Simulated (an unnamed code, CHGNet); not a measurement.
# How the lattice parameter c of Si (P6₃/mmc, No. 194, 4 atoms in the cell; start mp-165; another form than the element's usual one) moves with the method

No measured value is used here.

```tsv
level (code)	value (Å)
CHGNet 0.3.0	6.309
LDA (unnamed code)	6.289
PBE (unnamed code)	?
PBEsol (unnamed code)	?
PBE-D3(BJ) (unnamed code)	6.313
PBE-D4 (unnamed code)	6.311
```

Question: Some entries are withheld; supply them.

Answer: 
- PBE (unnamed code), value (Å): 6.365
- PBEsol (unnamed code), value (Å): 6.324

CHGNet 0.3.0, LDA, PBE, PBEsol, PBE-D3(BJ), PBE-D4: the relaxation could not lower the start's symmetry, so the cell can be a saddle point above a distorted one. The unnamed code's density-functional and Hartree–Fock values are scalar-relativistic unless marked +SOC, with PAW data made under PBE.

Machine-learned potentials (CHGNet 0.3.0) are trained on DFT data: a solid inside that data is no test of them.

A start named mp-… is a Materials Project structure, which need not be a measured phase.
